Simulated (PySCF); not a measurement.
N-methylpropionamide, C4H9NO.
SMILES with atom numbers: `[CH3:1][CH2:2][C:3](=[O:4])[NH:5][CH3:6]` (hydrogens: H7, H8, H9 on C1; H10, H11 on C2; H12 on N5; H13, H14, H15 on C6)

Theory: core-valence-separated Tamm–Dancoff BHandHLYP/aug-pcX-1 (pcseg-1 on H) in PySCF, non-relativistic, gas phase, PBE0-D3(BJ)/def2-SVP geometry. No empirical shift is added; at this level the pattern usually sits a few eV under experiment.

(1) What does the O 1s absorption edge look like?

(2) List the nitrogen K-edge absorption lines.

(3) Give energies, oscillator strengths and core holes at the C K edge.

## Answers

(1) 
```
E (eV)       f  core hole on  main final orbital                        polarisation
529.59  0.0428            O4       LUMO+5 (36 %)  normal to the local trigonal plane
532.72  0.0007            O4         LUMO (70 %)                                   –
533.33  0.0013            O4       LUMO+2 (44 %)         in the local trigonal plane
533.45  0.0021            O4       LUMO+1 (88 %)         in the local trigonal plane
533.75  0.0006            O4       LUMO+3 (80 %)                                   –
534.14  0.0005            O4       LUMO+2 (40 %)                                   –
534.30  0.0001            O4       LUMO+4 (72 %)                                   –
```

The first line with a tenth or more of the strongest one's intensity is at 529.59 eV (f = 0.043), with the hole on O4 (amide oxygen), polarised normal to the local trigonal plane: a 1s→π* resonance. It is also the strongest listed.

(2) 
| E (eV) | f | core hole on | main final orbital |
| --- | --- | --- | --- |
| 400.09 | 0.0197 | N5 | LUMO (66 %) |
| 400.30 | 0.0234 | N5 | LUMO+5 (38 %) |
| 401.91 | 0.0047 | N5 | LUMO+2 (43 %) |
| 402.30 | 0.0060 | N5 | LUMO+1/LUMO+3 (2 roots, f summed) |
| 402.73 | 0.0089 | N5 | LUMO+4 (31 %) |
| 403.11 | 0.0005 | N5 | LUMO+4 (33 %) |

The first line with a tenth or more of the strongest one's intensity is at 400.09 eV (f = 0.020), with the hole on N5 (amide nitrogen). The strongest listed is at 400.30 eV (f = 0.023; N5).

(3) 
```csv
E (eV),f,core hole on,main final orbital,polarisation
284.87,0.0847,C3,LUMO+5 (30 %),normal to the local trigonal plane
285.31,0.0087,C1,LUMO+1 (45 %),–
285.54,0.0156,C2,LUMO (65 %),–
285.80,0.0168,C2,LUMO+3 (45 %),–
286.11,0.0115,C1,spread,–
286.13,0.0124,C6,LUMO (54 %),–
286.20,0.0194,C1,LUMO+3 (45 %),–
286.35,0.0203,C1,spread,–
286.74,0.0086,C1,LUMO+7 (40 %),–
286.85,0.0046,C2,LUMO+2 (37 %),–
286.96,0.0374,C6,"LUMO+2/LUMO+5 (2 roots, f summed)",–
286.98,0.0158,C2,spread,–
287.08,0.0006,C1,spread,–
287.42,0.0025,C1,spread,–
287.45,0.0024,C2,spread,–
287.67,0.0288,C6,LUMO+6 (34 %),–
287.70,0.0047,C1,LUMO+3 (30 %),–
287.77,0.0007,C2,spread,–
```

The first line with a tenth or more of the strongest one's intensity is at 284.87 eV (f = 0.085), with the hole on C3 (amide carbonyl carbon), polarised normal to the local trigonal plane: a 1s→π* resonance. It is also the strongest listed.

Roots within 0.03 eV whose holes lie on the same, on equivalent or on shared atoms are summed into one line, and the highest roots are left out, as the search may have cut off their partners. Final orbitals are the ground state's empty Kohn–Sham orbitals. A dash: too weak, shared between unlike atoms, or no plane or axis to refer to.

Question: What length of transition dipole belongs to the line at 529.59 eV?

Answer: From f = (2/3) ΔE |μ|² in atomic units, with ΔE = 19.462 Eh and f = 0.0428: |μ| = 0.057 au = 0.15 D.

The ionisation thresholds weren't computed; near and above them a finite basis only mimics Rydberg series and continuum.

Hardware: one thread of an Intel Xeon at 2.50 GHz, shared host with 64 logical CPUs at a one-minute load of 58. Cost: 62 s of wall time, 0.93 GiB resident at most.

Shape of the structure used: `[CH3:1][CH2:2][C:3](=[O:4])[NH:5][CH3:6]`: C1–C2–C3–O4 -8°, C2–C3–N5–C6 179°.

One conformer stands for the species.
